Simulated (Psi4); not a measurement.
C2H6, charge -1, doublet, at the geometry of the source list (a state made from the parent by changing its charge; the spin is typed, not shown lowest) (a gas-phase anion, which may not be bound at this level). Base run: HF/3-21G (Psi4).

Here is a job for Psi4.
```
memory 2 GB

molecule mol {
-1 2
C    -0.752700    0.104800   -0.013400
C     0.752700   -0.104800    0.013400
H    -1.219900   -0.559000   -0.737500
H    -0.992800    1.130000   -0.286500
H    -1.186000   -0.097800    0.963600
H     0.992800   -1.130000    0.286500
H     1.219900    0.559000    0.737500
H     1.186000    0.097800   -0.963600
}

set {
  basis 3-21g
  reference uhf
  stability_analysis check
  scf_type pk
}

energy('scf')
print_variables()
```

The bond that is stretched is that between atoms 4 and 1. A test that says stable can miss a lower solution.

The base run was repeated with changes; each row names its change, and settings that it needs were set with it.

| change | ΔE vs base (eV) | <S^2> |
|---|---|---|
| base | 0.00 | 0.753 |
| stability_analysis = follow; reference = uhf | 0.00 | 0.753 |
| bond × 1.25 | -0.55 | 0.755 |
| stability_analysis = follow; reference = uhf; bond × 1.25 | -0.55 | 0.755 |
| bond × 1.5 | -1.16 | 0.758 |
| stability_analysis = follow; reference = uhf; bond × 1.5 | -1.16 | 0.758 |
| bond × 1.8 | -1.41 | 0.762 |
| stability_analysis = follow; reference = uhf; bond × 1.8 | -1.41 | 0.762 |
| bond × 2.2 | -1.33 | 0.766 |
| stability_analysis = follow; reference = uhf; bond × 2.2 | -1.33 | 0.766 |
| bond × 3.0 | -0.89 | 0.754 |
| stability_analysis = follow; reference = uhf; bond × 3.0 | -0.89 | 0.754 |

A gas-phase anion may not be bound at this level; its values then depend on the basis.

On stretching, the SCF can end on different states; <S^2> shows the spin contamination of each.
